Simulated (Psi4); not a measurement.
# PHF2 (difluorophosphine): a chain of runs

We compute a geometry optimisation (HF/6-31G*), then the harmonic vibrations of PHF2 (difluorophosphine). Input form: an ASE script.

The calculation is run with Psi4 1.11.

**1. The system as given**

PHF2: 4 atoms, total charge 0, spin state singlet. SMILES: `FPF`. The shape is that of a GFN2-xTB (4 decimals) optimisation. The run starts from this shape.

Bond lengths: F1–P2 1.617 Å, P2–F3 1.617 Å, P2–H4 1.418 Å. Angles: F1–P2–F3 94.7°, F1–P2–H4 92.6°, F3–P2–H4 92.6°.

**2. A geometry optimisation at HF/6-31G(d) (density fitting, Cartesian functions) (run 1)**

Contents of f2hp.sdf:

```

     RDKit          3D

  4  3  0  0  0  0  0  0  0  0999 V2000
    1.2007    0.6039   -0.2440 F   0  0  0  0  0  0  0  0  0  0  0  0
   -0.0208   -0.4330   -0.4600 P   0  0  0  0  0  0  0  0  0  0  0  0
   -1.1772    0.6655   -0.1956 F   0  0  0  0  0  0  0  0  0  0  0  0
   -0.0027   -0.8363    0.8997 H   0  0  0  0  0  0  0  0  0  0  0  0
  2  1  1  0
  3  2  1  0
  4  2  1  0
M  END
$$$$
```

Contents of f2hp_ase.py:

```python
import numpy as np
from ase.calculators.psi4 import Psi4
from ase.io import read
from ase.optimize import FIRE

mol = read('f2hp.sdf')
calc = Psi4(atoms=mol, method='scf', basis='6-31G*', memory='1600MB', num_threads=1, charge=0, multiplicity=1, label='f2hp')
mol.calc = calc

opt = FIRE(mol)
done = opt.run(fmax=0.05, steps=40)
print('converged:', done)
for s, p in zip(mol.symbols, mol.positions):
    print(f'{s:2s} {p[0]:12.6f} {p[1]:12.6f} {p[2]:12.6f}')
```

Run with:

```console
$ python f2hp_ase.py
```

f2hp.dat:

```text
[...]
  Running in c1 symmetry.
[...]
  Nuclear repulsion =  118.129571374385804
[...]
  Multiplicity = 1
[...]
  Nalpha       = 17
  Nbeta        = 17
[...]
    Number of basis functions: 51
[...]
   @DF-RHF iter   1:  -540.16328204992067   -5.30632e-01   6.82998e-03 ADIIS/DIIS
[...]
   @DF-RHF iter  11:  -540.21440158337862   -6.82121e-13   4.91050e-09 DIIS
[...]
    Orbital Energies [Eh]
    ---------------------
    Doubly Occupied:
       1A    -80.066893     2A    -26.319065     3A    -26.319054
       4A     -7.602123     5A     -5.496773     6A     -5.495505
       7A     -5.492937     8A     -1.639811     9A     -1.605485
      10A     -0.891096    11A     -0.740378    12A     -0.733633
      13A     -0.716179    14A     -0.674673    15A     -0.644783
      16A     -0.603622    17A     -0.407505
[...]
  @DF-RHF Final Energy:  -540.21440158337862
   => Energetics <=
    Nuclear Repulsion Energy =            118.1295713743858045
    One-Electron Energy =                -985.7889179808285007
    Two-Electron Energy =                 327.4449450230640082
    Total Energy =                       -540.2144015833787307
[...]
 Multipole Moments:
 ------------------------------------------------------------------------------------
     Multipole            Electronic (a.u.)      Nuclear  (a.u.)        Total (a.u.)
 ------------------------------------------------------------------------------------
 L = 1.  Multiply by 2.5417464519 to convert [e a0] to [Debye]
 Dipole X            :         -0.0022878           -0.0117065           -0.0139943
 Dipole Y            :          0.7058487           -1.3464554           -0.6406067
 Dipole Z            :         -0.9928637            1.1169859            0.1241223
 Magnitude           :                                                    0.6526707
[...]
  -Total Gradient:
     Atom            X                  Y                   Z
    ------   -----------------  -----------------  -----------------
       1        0.000398017965     0.000156347463     0.000067211873
       2       -0.000017965098    -0.000412711037    -0.000114402572
       3       -0.000391264323     0.000184817461     0.000073255081
       4        0.000011211456     0.000071546112    -0.000026064382
[...]
```

The script printed:

```text
Step     Time          Energy          fmax
FIRE:    0 hh:mm:ss   -14699.866814        2.933841
FIRE:    1 hh:mm:ss   -14699.951114        1.204531
FIRE:    2 hh:mm:ss   -14699.944340        1.397543
FIRE:    3 hh:mm:ss   -14699.956147        1.067218
FIRE:    4 hh:mm:ss   -14699.970829        0.596614
FIRE:    5 hh:mm:ss   -14699.978169        0.278180
FIRE:    6 hh:mm:ss   -14699.975663        0.712938
FIRE:    7 hh:mm:ss   -14699.976129        0.684260
FIRE:    8 hh:mm:ss   -14699.976983        0.628055
FIRE:    9 hh:mm:ss   -14699.978083        0.546634
FIRE:   10 hh:mm:ss   -14699.979248        0.443513
FIRE:   11 hh:mm:ss   -14699.980289        0.323571
FIRE:   12 hh:mm:ss   -14699.981051        0.193951
FIRE:   13 hh:mm:ss   -14699.981447        0.113177
FIRE:   14 hh:mm:ss   -14699.981513        0.160878
FIRE:   15 hh:mm:ss   -14699.981526        0.159311
FIRE:   16 hh:mm:ss   -14699.981552        0.156204
FIRE:   17 hh:mm:ss   -14699.981589        0.151608
FIRE:   18 hh:mm:ss   -14699.981636        0.145600
FIRE:   19 hh:mm:ss   -14699.981691        0.138288
FIRE:   20 hh:mm:ss   -14699.981753        0.129807
FIRE:   21 hh:mm:ss   -14699.981818        0.120322
FIRE:   22 hh:mm:ss   -14699.981893        0.108903
FIRE:   23 hh:mm:ss   -14699.981975        0.095516
FIRE:   24 hh:mm:ss   -14699.982061        0.082409
FIRE:   25 hh:mm:ss   -14699.982147        0.078172
FIRE:   26 hh:mm:ss   -14699.982229        0.072697
FIRE:   27 hh:mm:ss   -14699.982306        0.073974
FIRE:   28 hh:mm:ss   -14699.982377        0.084497
FIRE:   29 hh:mm:ss   -14699.982447        0.087059
FIRE:   30 hh:mm:ss   -14699.982516        0.078676
FIRE:   31 hh:mm:ss   -14699.982579        0.057225
FIRE:   32 hh:mm:ss   -14699.982617        0.022568
converged: True
F      1.211803     0.595585    -0.265925
P     -0.018540    -0.386060    -0.417269
F     -1.189446     0.657512    -0.216709
H     -0.003816    -0.866936     0.900003
```

Wall time 19 s (1 thread of Intel Xeon Platinum 8375C at 2.90GHz (Ice Lake), shared host); peak memory 0.23 GiB.

Steps, from the record of the run:

```tsv
step	energy from the first frame kept (eV)	largest force (eV/Å)
0	0.0000	2.9338
2	-0.0775	1.3975
4	-0.1040	0.5966
6	-0.1089	0.7129
8	-0.1102	0.6281
10	-0.1124	0.4435
12	-0.1142	0.1939
14	-0.1147	0.1609
16	-0.1147	0.1562
18	-0.1148	0.1456
20	-0.1149	0.1298
22	-0.1151	0.1089
24	-0.1152	0.0824
26	-0.1154	0.0727
28	-0.1156	0.0845
30	-0.1157	0.0787
32	-0.1158	0.0226
```

After the run. Bond lengths: F1–P2 1.581 Å, P2–F3 1.581 Å, P2–H4 1.402 Å. Angles: F1–P2–F3 98.9°, F1–P2–H4 96.6°, F3–P2–H4 96.6°.

**3. The harmonic vibrations at HF/6-31G(d) (density fitting, Cartesian functions) (run 2)**

Contents of f2hp.xyz:

```xyz
4
F2HP
F      1.211129     0.579676    -0.273160
P     -0.019214    -0.401969    -0.424504
F     -1.190120     0.641603    -0.223943
H     -0.004490    -0.882845     0.892768
```

Contents of run.py:

```python
import numpy as np
from ase.calculators.psi4 import Psi4
from ase.io import read
from ase.vibrations import Vibrations

mol = read('f2hp.xyz')
calc = Psi4(atoms=mol, method='scf', basis='6-31G*', memory='1600MB', num_threads=1, charge=0, multiplicity=1, label='f2hp')
mol.calc = calc

vib = Vibrations(mol, delta=0.01)
vib.run()
vib.summary()
```

Run with:

```console
$ python run.py
```

f2hp.dat:

```text
[...]
  Running in c1 symmetry.
[...]
  Nuclear repulsion =  118.082102227109601
[...]
  Multiplicity = 1
[...]
  Nalpha       = 17
  Nbeta        = 17
[...]
    Number of basis functions: 51
[...]
   @DF-RHF iter   1:  -540.16323568190376   -5.35619e-01   6.83304e-03 DIIS/ADIIS
[...]
   @DF-RHF iter  11:  -540.21436218573683   -1.13687e-12   2.62890e-09 DIIS
[...]
    Orbital Energies [Eh]
    ---------------------
    Doubly Occupied:
       1A    -80.067742     2A    -26.319241     3A    -26.319230
       4A     -7.602764     5A     -5.497413     6A     -5.496123
       7A     -5.493557     8A     -1.639976     9A     -1.605655
      10A     -0.890519    11A     -0.740547    12A     -0.733224
      13A     -0.716343    14A     -0.674802    15A     -0.644936
      16A     -0.602228    17A     -0.407603
[...]
  @DF-RHF Final Energy:  -540.21436218573683
   => Energetics <=
    Nuclear Repulsion Energy =            118.0821022271096012
    One-Electron Energy =                -985.6891207859725910
    Two-Electron Energy =                 327.3926563731261581
    Total Energy =                       -540.2143621857369453
[...]
 Multipole Moments:
 ------------------------------------------------------------------------------------
     Multipole            Electronic (a.u.)      Nuclear  (a.u.)        Total (a.u.)
 ------------------------------------------------------------------------------------
 L = 1.  Multiply by 2.5417464519 to convert [e a0] to [Debye]
 Dipole X            :         -0.0023830           -0.0117063           -0.0140892
 Dipole Y            :          0.7079486           -1.3464554           -0.6385068
 Dipole Z            :         -1.0117655            1.1266296            0.1148641
 Magnitude           :                                                    0.6489092
[...]
  -Total Gradient:
     Atom            X                  Y                   Z
    ------   -----------------  -----------------  -----------------
       1        0.000461050415     0.000171296305     0.000247961585
       2       -0.000069104165     0.000795703080    -0.004685583752
       3       -0.000441163714     0.000192287630     0.000273101227
       4        0.000049217463    -0.001159287012     0.004164520940
[...]
```

Standard output:

```text
---------------------
  #    meV     cm^-1
---------------------
  0    0.0i      0.2i
  1    0.0i      0.0i
  2    0.0       0.0
  3    1.6      13.0
  4    1.7      13.9
  5    1.9      15.7
  6   46.8     377.1
  7  115.6     932.8
  8  116.0     936.0
  9  132.9    1071.6
 10  139.2    1123.0
 11  323.4    2608.3
---------------------
Zero-point energy: 0.440 eV
```

Run time: 17 s. Hardware: 1 thread of Intel Xeon Platinum 8375C at 2.90GHz (Ice Lake), shared host; peak memory 0.25 GiB.

**4. Summary of results**

```
                                 quantity          value
run 1, HF/6-31G*: total energy at the end  -540.21440 Eh
          run 1, HF/6-31G*: dipole moment         1.66 D
            run 1, HF/6-31G*: HOMO energy      -11.09 eV
            run 1, HF/6-31G*: LUMO energy        3.55 eV
          run 1, HF/6-31G*: HOMO–LUMO gap       14.64 eV
```

In words: The optimisation (run 1, HF/6-31G*) took 32 steps and changed the energy by -0.116 eV.
